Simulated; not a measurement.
## Worked example: correlation energy of H$_{2}$Si–N⁺, triplet

Geometry: that of the H2Si–N, doublet, kept fixed.

```xyz
4

Si    0.0000    0.0000    0.4837
N     0.0000    0.0000   -1.1538
H     0.0000    1.2516    1.2775
H     0.0000   -1.2516    1.2775
```

Basis cc-pVDZ. Correlated methods freeze the noble-gas cores, which leaves 10 electrons in 36 orbitals. Prefix R: restricted or restricted open-shell reference; prefix U: unrestricted.

Full CI isn't at hand for all of this; UCCSDT(Q) serves as the reference, and is uncertain by about the last step of the cluster series.

Runs differ by some tens of microhartree through their thresholds and, for an open shell, their frozen cores, so steps under 0.03 kcal/mol mean nothing.

```json
{"level": "UHF", "total energy (hartree)": "-344.145055"}
{"level": "UMP2", "total energy (hartree)": "-344.313621"}
{"level": "UCCSD", "total energy (hartree)": "-344.349432"}
{"level": "UCCSD(T)", "total energy (hartree)": "-344.353811"}
{"level": "UCCSDT", "total energy (hartree)": "-344.354847"}
{"level": "UCCSDT(Q)", "total energy (hartree)": "-344.355137"}
```

Question: What is the correlation energy at UCCSDT(Q), and what share of it do UMP2 and UCCSD(T) recover?

Answer: E(corr) = -344.355137 − (-344.145055) = -0.210082 hartree = -5.717 eV. UMP2: -0.168566 / -0.210082 = 80.24 %. UCCSD(T): -0.208756 / -0.210082 = 99.37 %.

Question: By how many kcal/mol does UCCSD(T) miss UCCSDT(Q) (1 hartree = 627.509 kcal/mol), and which steps make up the rest?

Answer: -344.353811 − (-344.355137) = 0.001326 hartree = 0.83 kcal/mol. Steps: UCCSDT − UCCSD(T) = -0.65, UCCSDT(Q) − UCCSDT = -0.18 kcal/mol. Differences between like states or geometries often cancel part of this.

Time and hardware: 107 timed runs behind this (inputs of 4 atoms) took 0.36 to 45 s of wall time each (median 3 s), on one thread of Arm Neoverse V1. Of these: CCSD(T)/cc-pVDZ (12 runs), 0.99 to 7 s each; CCSDT(Q)/cc-pVDZ (12 runs), 5.5 to 45 s each. Launch command: `dft run in.yaml --threads 1 --pin off --events-out ev --progress --plain --max-ram 2393MiB`. This isn't a like-for-like benchmark. The hosts were shared, and the program was a development build.
